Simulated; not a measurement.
```yaml
crystal:
  periodic: [false, false, false]
  atoms:
    - {symbol: C, position_ang: [-0.317139, -1.807604, 0.472145]}
    - {symbol: S, position_ang: [1.247816, -0.969575, 0.027004]}
    - {symbol: S, position_ang: [0.986367, 0.935311, 0.805908]}
    - {symbol: C, position_ang: [0.117791, 1.810645, -0.546428]}
    - {symbol: H, position_ang: [-0.214182, -2.854362, 0.119056]}
    - {symbol: H, position_ang: [-0.467382, -1.804659, 1.568706]}
    - {symbol: H, position_ang: [-1.185581, -1.343034, -0.034543]}
    - {symbol: H, position_ang: [0.721065, 1.798969, -1.474310]}
    - {symbol: H, position_ang: [-0.883359, 1.376056, -0.735110]}
    - {symbol: H, position_ang: [-0.005386, 2.858263, -0.202437]}
basis:
  gaussian: {orbitals: "6-31++G**"}
hamiltonian: {xc: {name: HF}}
correlation: {method: mp2, frozen_orbitals: {C: 9}}
scf: {lower_state_search: light}
```

```sh
$ dft run in.yaml --threads 4 --pin off --events-out ev --progress --plain --max-ram 3916MiB
```

It prints (some lines left out):

```
Functional definition: HF
Error: "frozen_orbitals" has no count for S
```

Task: What is wrong with this run?

Result: Frozen orbitals are typed for one element alone, and the program wants a count for each (the count typed has to fit that element's core, too). The program refused the input.

Timing: the run behind this (10 atoms in its input) lasted 0.05 s of wall time on 4 threads of Intel Xeon 6975P-C. The host was shared with other jobs. The program was a development build.
